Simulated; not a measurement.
A made-up structure of C2H2OS, singlet:

O1  (1.978, 0.280, 0.338)
C2  (0.722, -0.005, 0.168)
C3  (-0.457, -0.245, 0.107)
S4  (-2.048, -0.764, 0.014)
H5  (2.438, 0.292, -0.511)
H6  (-0.172, 0.723, 0.432)
(Å)

It is relaxed with PBE-D4/def2-SVP and then PBE0-D4/def2-TZVP. Atoms count as bonded within 1.22 times the sum of their covalent radii (H–H: 0.88 Å). The end point is not checked to be a true minimum.

**Question.** Does its bonding change? (A judgement: the text doesn't fix the answer.)

**Answer.** Computed: Yes. Formed: none; broken: C3–H6.

Where it ends: The first stage lowers the energy by 2.78 eV in 16 steps. It ends as C₂H₂OS (OC=C=S):
```
atom    x (Å)    y (Å)    z (Å)
  O1   1.8198   0.3814   0.0344
  C2   0.4995   0.5177   0.3529
  C3  -0.4684  -0.3099   0.0391
  S4  -1.6171  -1.2926  -0.3335
  H5   1.9471  -0.4298  -0.4670
  H6   0.2812   1.4139   0.9210
```

For scale, one of the runs: PBE0-D4/def2-TZVP relaxation, 142 basis functions, launched by `dft run in.yaml --threads 2 --pin off --events-out ev --progress --plain --max-ram 4352MiB`. The run took about 19 s on 2 CPU threads of an Arm Neoverse V1 (shared host).
